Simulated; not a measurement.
Results of PBE-D3(BJ) (PAW) for antifluorite Na2Se.

Numerical settings: plane-wave cutoff 520 eV, 8×8×8 k mesh, Fermi–Dirac smearing 0.01 eV, scalar-relativistic PAW data made under PBE.

Cell (relaxed at this level):

```
CELL_PARAMETERS angstrom
      0.00000     3.35402     3.35402
      3.35402     0.00000     3.35402
      3.35402     3.35402     0.00000
ATOMIC_POSITIONS crystal
  Na 0.25000 0.25000 0.25000
  Na 0.75000 0.75000 0.75000
  Se 0.00000 0.00000 0.00000
```

What does this level give for the bulk modulus, band gap and pressure derivative B′ of the bulk modulus?


- bulk modulus = 27.3 GPa
- band gap = 2.19 eV (direct)
- pressure derivative B′ of the bulk modulus = 4.3

Spin–orbit coupling is not included.

The computed numbers hold no vibrational or temperature effects.

Cost on a shared machine: about 30 core-seconds (a rough figure).

The program is a code for electronic structure.
